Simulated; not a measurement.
Input:

Input:
```yaml
crystal:
  periodic: [false, false, false]
  atoms:
    - {symbol: C, position_ang: [0.01437009, -0.01471944, 0.66778461]}
    - {symbol: C, position_ang: [0.01520689, -0.01381455, -0.67070510]}
    - {symbol: Cl, position_ang: [0.01925252, 1.43684798, 1.57573140]}
    - {symbol: Cl, position_ang: [0.00826622, -1.46739529, 1.57379708]}
    - {symbol: Cl, position_ang: [0.01032214, -1.46461728, -1.57905817]}
    - {symbol: Cl, position_ang: [0.02117866, 1.43933319, -1.57635361]}
basis:
  gaussian:
    orbitals: def2-TZVP
hamiltonian:
  xc: b3lyp
  dispersion: d3bj
relax: {f_tol: 0.002, max_steps: 150}
```

### Question
What final total energy does it print?

### Answer
-1917.12665 Eh (B3LYP-D3(BJ)/def2-TZVP). The basis has 210 functions. The run takes around 70 core-seconds (rough).
